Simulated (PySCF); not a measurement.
**One shape, several levels: C5H12O (3-pentanol)**

Aim: a comparison of 5 runs (B3LYP/6-31G*, BHLYP/6-31G*, TPSS/6-31G*, r2SCAN/6-31G*, revPBE/6-31G*) of C5H12O (3-pentanol). 

Program for the calculation: PySCF 2.14.0.

### Step 1. Starting point

C5H12O: 18 atoms, total charge 0, spin state singlet. SMILES: `CCC(O)CC`. The shape is that of a PBE0-D4/def2-TZVP optimisation. This is one conformer, not always the lowest.

Some bond lengths: C1–C2 1.518 Å, C2–C3 1.521 Å, C3–O4 1.420 Å, C3–C5 1.521 Å, C5–C6 1.518 Å, C1–H7 1.091 Å, C1–H8 1.094 Å, C1–H9 1.092 Å, C2–H10 1.099 Å, C2–H11 1.095 Å, C3–H12 1.097 Å, O4–H13 0.962 Å, C5–H14 1.095 Å, C5–H15 1.099 Å, C6–H16 1.094 Å, C6–H17 1.091 Å. Some angles: C1–C2–C3 113.4°, C2–C3–O4 111.4°, C2–C3–C5 112.2°, O4–C3–C5 111.4°, C3–C5–C6 113.4°, C1–C2–H10 110.1°, C1–C2–H11 110.1°, C3–C2–H10 108.4°, C3–C2–H11 108.6°, C2–C1–H7 110.9°.

### Step 2. A single-point energy at B3LYP/6-31G(d) (spherical functions) (run 1)

input.py reads:

```python
from pyscf import gto, dft

system = gto.M(
    atom='''
C   -1.248890   2.220420   0.171770
C   -0.896230   0.831010   0.670570
C    0.052150   0.081390  -0.252810
O    1.267810   0.792200  -0.433460
C    0.307300  -1.342000   0.219210
C    1.169840  -2.147090  -0.735510
H   -0.349600   2.820400   0.022470
H   -1.772970   2.169380  -0.786670
H   -1.896770   2.744200   0.877920
H   -0.433970   0.892690   1.665330
H   -1.805630   0.233590   0.796870
H   -0.388620   0.045860  -1.257010
H    1.700810   0.853870   0.423850
H   -0.657490  -1.839360   0.366490
H    0.779800  -1.298490   1.210110
H    0.678420  -2.257830  -1.706140
H    2.127200  -1.652050  -0.906990
H    1.366830  -3.148200  -0.346000
''',
    spin=0,
    verbose=3,
    basis='6-31g*',
    max_memory=1860,
)

mf = dft.RKS(system, xc='b3lyp')
mf.conv_tol = 1e-10
mf.grids.level = 5
mf.kernel()
if not mf.converged:
    mf = mf.newton().run(mf.mo_coeff, mf.mo_occ)

e_final = mf.e_tot
print('E = %.10f Eh' % e_final)
```

The run is started by

```bash
$ OMP_NUM_THREADS=1 python input.py
```

What it wrote:

```text
converged SCF energy = -272.975714687246
E = -272.9757146872 Eh
```

It took 35 s on 1 thread of Intel Xeon at 2.70GHz, shared host; peak memory 0.59 GiB.

### Step 3. The energy at BHLYP/6-31G(d) (spherical functions) (run 2)

input.py reads:

```python
from pyscf import gto, dft

mol = gto.M(
    atom='''
C       -1.248890       2.220420       0.171770
C       -0.896230       0.831010       0.670570
C        0.052150       0.081390      -0.252810
O        1.267810       0.792200      -0.433460
C        0.307300      -1.342000       0.219210
C        1.169840      -2.147090      -0.735510
H       -0.349600       2.820400       0.022470
H       -1.772970       2.169380      -0.786670
H       -1.896770       2.744200       0.877920
H       -0.433970       0.892690       1.665330
H       -1.805630       0.233590       0.796870
H       -0.388620       0.045860      -1.257010
H        1.700810       0.853870       0.423850
H       -0.657490      -1.839360       0.366490
H        0.779800      -1.298490       1.210110
H        0.678420      -2.257830      -1.706140
H        2.127200      -1.652050      -0.906990
H        1.366830      -3.148200      -0.346000
''',
    verbose=3,
    max_memory=1860,
    spin=0,
    basis='6-31g*',
)

ks = dft.RKS(mol, xc='bhandhlyp')
ks.grids.level = 5
ks.conv_tol = 1e-10
ks.kernel()
if not ks.converged:
    ks = ks.newton().run(ks.mo_coeff, ks.mo_occ)

e_final = ks.e_tot
print('E(%s) = %.9f' % ('BHLYP', e_final))
```

The run is started by

```bash
$ OMP_NUM_THREADS=1 python input.py
```

What it wrote:

```text
converged SCF energy = -272.804280682979
E(BHLYP) = -272.804280683
```

It took 35 s on 1 thread of Intel Xeon at 2.70GHz, shared host; peak memory 0.59 GiB.

### Step 4. The energy at TPSS/6-31G(d) (spherical functions) (run 3)

start.xyz reads:

```xyz
18

C     -1.248890     2.220420     0.171770
C     -0.896230     0.831010     0.670570
C      0.052150     0.081390    -0.252810
O      1.267810     0.792200    -0.433460
C      0.307300    -1.342000     0.219210
C      1.169840    -2.147090    -0.735510
H     -0.349600     2.820400     0.022470
H     -1.772970     2.169380    -0.786670
H     -1.896770     2.744200     0.877920
H     -0.433970     0.892690     1.665330
H     -1.805630     0.233590     0.796870
H     -0.388620     0.045860    -1.257010
H      1.700810     0.853870     0.423850
H     -0.657490    -1.839360     0.366490
H      0.779800    -1.298490     1.210110
H      0.678420    -2.257830    -1.706140
H      2.127200    -1.652050    -0.906990
H      1.366830    -3.148200    -0.346000
```

job.py reads:

```python
from pyscf import gto, dft

mol = gto.M(
    atom='start.xyz',
    basis='6-31g*',
    verbose=3,
    charge=0,
    max_memory=1860,
)

myscf = dft.RKS(mol, xc='tpss')
myscf.conv_tol = 1e-10
myscf.grids.level = 5
myscf.kernel()
if not myscf.converged:
    myscf = myscf.newton().run(myscf.mo_coeff, myscf.mo_occ)

e_tot = myscf.e_tot
print(f'total energy: {e_tot:.8f} hartree')
```

The run is started by

```bash
$ OMP_NUM_THREADS=1 python job.py
```

What it wrote:

```text
converged SCF energy = -273.012007528585
total energy: -273.01200753 hartree
```

It took 84 s on 1 thread of Intel Xeon at 2.70GHz, shared host; peak memory 0.65 GiB.

Run 4 isn't shown in full; the table further down has it.

### Step 5. The energy at revPBE/6-31G(d) (spherical functions) (run 5)

geometry.xyz reads:

```xyz
18

C     -1.248890     2.220420     0.171770
C     -0.896230     0.831010     0.670570
C      0.052150     0.081390    -0.252810
O      1.267810     0.792200    -0.433460
C      0.307300    -1.342000     0.219210
C      1.169840    -2.147090    -0.735510
H     -0.349600     2.820400     0.022470
H     -1.772970     2.169380    -0.786670
H     -1.896770     2.744200     0.877920
H     -0.433970     0.892690     1.665330
H     -1.805630     0.233590     0.796870
H     -0.388620     0.045860    -1.257010
H      1.700810     0.853870     0.423850
H     -0.657490    -1.839360     0.366490
H      0.779800    -1.298490     1.210110
H      0.678420    -2.257830    -1.706140
H      2.127200    -1.652050    -0.906990
H      1.366830    -3.148200    -0.346000
```

input.py reads:

```python
# 3-pentanol
from pyscf import gto, dft

molecule = gto.Mole()
molecule.atom = 'geometry.xyz'
molecule.verbose = 4
molecule.spin = 0
molecule.max_memory = 1860
molecule.basis = '6-31g*'
molecule.charge = 0
molecule.build()

mf = dft.RKS(molecule, xc='revpbe')
mf.grids.level = 5
mf.conv_tol = 1e-10
mf.kernel()
if not mf.converged:
    mf = mf.newton().run(mf.mo_coeff, mf.mo_occ)

energy = mf.e_tot
print('Final energy', energy)
```

The run is started by

```bash
$ OMP_NUM_THREADS=1 python input.py
```

What it wrote:

```text
PySCF version 2.14.0

[... 90 lines left out ...]
converged SCF energy = -272.876284619732
Final energy -272.87628461973196
```

Wall time 55 s (1 thread of Intel Xeon at 2.70GHz, shared host); peak memory 0.59 GiB.

### Step 6. The series

```tsv
run	level	energy (Eh)	dipole moment (D)	HOMO energy (eV)	LUMO energy (eV)	wall time
1	B3LYP/6-31G* (spherical functions)	-272.975715	1.53	-7.10	1.98	35 s
2	BHLYP/6-31G* (spherical functions)	-272.804281	1.63	-9.01	3.21	35 s
3	TPSS/6-31G* (spherical functions)	-273.012008	1.49	-5.79	1.64	84 s
4	r2SCAN/6-31G* (spherical functions)	-272.798366	1.53	-6.09	1.90	77 s
5	revPBE/6-31G* (spherical functions)	-272.876285	1.45	-5.61	1.48	55 s
```

### Step 7. Summary of results

```
            quantity          value
 run 5: total energy  -272.87628 Eh
run 5: dipole moment         1.45 D
  run 5: HOMO energy       -5.61 eV
  run 5: LUMO energy        1.48 eV
run 5: HOMO–LUMO gap        7.10 eV
```

**Reading.** The dipole moment (its size) runs from 1.45 D (revPBE/6-31G*) to 1.63 D (BHLYP/6-31G*). The HOMO–LUMO gap runs from 7.10 eV (revPBE/6-31G*) to 12.22 eV (BHLYP/6-31G*). Totals of different functionals can't be ranked against each other. All runs together took 4.8 min, the longest 84 s.
